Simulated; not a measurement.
C6H7N can be A, `N#CC1C=CCC1`, or B, `C=C1CC(C#N)C1`.

Program: an electronic-structure code. Geometries: PBE0-D4/def2-TZVP. ΔE: electronic, gas phase. CBS: MP2 limit from def2 TZ/QZ plus the TZ coupled-cluster correction, frozen cores. DFT in def2-TZVPP. B3LYP here is the variant with VWN-RPA as its local correlation; programs differ in this.

A:

```xyz
14

N     1.920   -2.208   -1.088
C     1.126   -1.683   -0.442
C     0.119   -1.001    0.367
C     0.728    0.161    1.120
C     0.347    1.323    0.606
C    -0.573    1.159   -0.565
C    -0.975   -0.320   -0.489
H    -0.309   -1.752    1.039
H     1.427    0.018    1.934
H     0.687    2.289    0.959
H    -0.044    1.395   -1.496
H    -1.439    1.824   -0.521
H    -1.091   -0.790   -1.465
H    -1.924   -0.415    0.043
```

B:

```xyz
14

C    -1.662   -1.276    0.887
C    -0.714   -0.490    0.414
C    -0.644    0.490   -0.732
C     0.903    0.334   -0.689
C     1.703    1.535   -0.778
N     2.326    2.501   -0.830
C     0.760   -0.339    0.706
H    -1.469   -1.966    1.701
H    -2.666   -1.259    0.476
H    -0.950    1.497   -0.440
H    -1.137    0.224   -1.667
H     1.247   -0.382   -1.437
H     0.955    0.373    1.512
H     1.346   -1.242    0.877
```

Q: Which is lower in electronic energy at CCSD(T)/CBS, and by how much? (An estimate is asked.)

A: Computed: A, by 20.8 kcal/mol.

Q: Give E(B) − E(A) in kcal/mol with CCSD(T)/def2-SVP, PBE-D4, ωB97M-V, CCSD(T)/def2-TZVPP, HF/def2-TZVPP, B3LYP, MP2/def2-TZVPP. (Best estimate.)

A: Computed: CCSD(T)/def2-SVP 20.8, PBE-D4 18.2, ωB97M-V 19.6, CCSD(T)/def2-TZVPP 20.5, HF/def2-TZVPP 20.1, B3LYP 18.2, MP2/def2-TZVPP 21.3. None reverses the order clearly.

Q: Does the order hold for the free energy at 298.15 K (harmonic terms from PBE0-D4)? (Estimate.)

A: The calculation gave: Yes: G(B) − G(A) = +19.2 kcal/mol.

Largest T1 diagnostic: 0.012.

From r2SCAN to r2SCAN0 (25 % exact exchange), in def2-TZVPP and without D4, E(B) − E(A) moves by +0.8 kcal/mol. The D4 term adds +0.8 kcal/mol with B3LYP and +0.4 kcal/mol with PBE0; it sums over pairs of atoms, weighted by their polarisabilities, and B3LYP, whose exchange is more repulsive, gets the larger term.

Wall times of runs on species here (14 atoms): PBE0-D4/def2-TZVPP single point (2 runs), 1.7 to 4.1 s each; PBE-D4/def2-TZVPP single point (2 runs), 2 to 4.2 s each; B97M-V/def2-TZVPP single point (2 runs), 2.4 to 6 s each; wB97M-V/def2-TZVPP single point (2 runs), 3.2 to 11 s each; CCSD(T)/def2-TZVPP single point (2 runs), 6 to 46 s each; PBE0-D4/def2-TZVP vibrational analysis (2 runs), 1.7 to 2.1 min each. They ran on one NVIDIA H100 GPU, with 2 threads of AMD EPYC 7R13. The hosts and some GPUs were shared, so the times are rough. The program was a development build.
